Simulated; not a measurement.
**What a trial cell of KAg2 relaxes into**

Method: DFT PBE, scalar-relativistic, plane waves, PAW.

KAg2 was placed on the sites of a reported ThCu2 cell (P6/mmm, No. 191), with K in place of Th, Ag in place of Cu, at a guessed volume.

Input of the last, converged step (default PAW datasets):

```yaml
crystal:
  lattice:
    - [4.7975743789, 0.0, 0.0]
    - [-2.3987871894, 4.1548212887, 0.0]
    - [0.0, 0.0, 4.6810391742]
  atoms:
    - { symbol: K, position: [0.0, 0.0, 0.0] }
    - { symbol: Ag, position: [0.3333333333, 0.6666666667, 0.5] }
    - { symbol: Ag, position: [0.6666666667, 0.3333333333, 0.5] }
basis:
  ecutwfc: 420
kpoints:
  mp_grid: { grid: [12, 12, 10] }
hamiltonian:
  xc: pbe
scf:
  occupations: { method: gaussian, width: 0.1 }
output:
  forces: true
  stress: true
  eigenvalues: true
relax:
  adjacent_minimum: "off"
  f_tol: 0.01
  max_steps: 80
  cell: { stress_tol: 0.05 }
```

Launched as:

```bash
dft run input.yaml --threads 1 --pin off --max-ram 2560MiB --backend cpu --events-out ev --progress --plain --runs-dir out
```

The run took 50 s on 1 thread of Arm Neoverse V2, with other jobs on the host, peak memory 0.5 GiB.

The program printed at the end:

```
SCF converged after 6 iterations
Free energy (F): -16718.672321 eV
Harris-Foulkes:  -16718.672321 eV  (|F-HF|=3.64e-12)
Internal energy: -16718.669390 eV  (E = F + TS)
E sigma→0 (E₀):  -16718.670855 eV
Entropy (-TS):   -0.002931 eV (-0.977 meV/atom)
Fermi energy:    7.223685 eV
--- Per-component energies (eV) ---
  E_band       = -920.069325
  E_kinetic    = 1310.085263
  E_local      = -7707.539185  (includes V_loc(G=0)·N_el)
  E_nonlocal   = 172.855101
  E_hartree    = 3396.209787
  E_xc         = -503.465112
  E_vxc        = -632.464039  (∫ρ·V_xc dr)
  E_paw        = -8587.437122  (= ΣΔE_a)
  E_vpaw       = -855.426367  (= ΣTr[D̂ρ^β])
  E_aug_tail   = 0.000611  (compensation charges beyond the density's cutoff)
  E_ewald      = -4799.378733
  E_smearing   = -0.002931  (= −TS)
  E_closure    =  0.000000  (closes the sum)
  Σ components = -16718.672321   (vs F -16718.672321, Δ=0.00e0)
--- Forces (eV/Å), atoms counted from 1 ---
  atom   1  K      0.00000000     0.00000000     0.00000000
  atom   2  Ag     0.00000000     0.00000000     0.00000000
  atom   3  Ag     0.00000000     0.00000000     0.00000000
  max |Σ_I F_I| component: 2.78e-17 eV/Å
--- Stress (GPa, compression-positive) ---
       -0.006621       0.000000       0.000000
        0.000000      -0.006621       0.000000
        0.000000       0.000000      -0.007225
  P = ⅓ Tr σ = -0.0068 GPa (-0.068 kbar)
--- Relaxed structure (3 steps of the walk, 3 accepted, 1 SCFs on fresh bases) ---
  F+E_penalty+E_count = -16718.67232070 eV   max|allowed force component| = 1.619e-16 eV/Å   (the final SCF, on the basis selected at the relaxed cell)
  cell:  # Å, volume = 93.6539 Å³
    - [4.790582, 0.000000, 0.000000]
    - [-2.395291, 4.148766, 0.000000]
    - [0.000000, 0.000000, 4.712144]
  atoms:
    - { symbol: K, position: [0.000000, 0.000000, 0.000000] }
    - { symbol: Ag, position: [0.333333, 0.666667, 0.5] }
    - { symbol: Ag, position: [0.666667, 0.333333, 0.5] }
```

Total energies depend on the potentials used, so only differences within one code and one set of settings carry meaning.

The result has space group P6/mmm (No. 191). K has 12 Ag at 3.63 Å; Ag is coordinated by 3 Ag at 2.77 Å.

Against the elements it lies at 0.07 eV/atom. The zero of energy is the elements' standard structures at the same level; no fitted shifts are applied.

For metals, differences of a few meV/atom aren't resolved.

A structure relaxed within its symmetry needn't be a true minimum.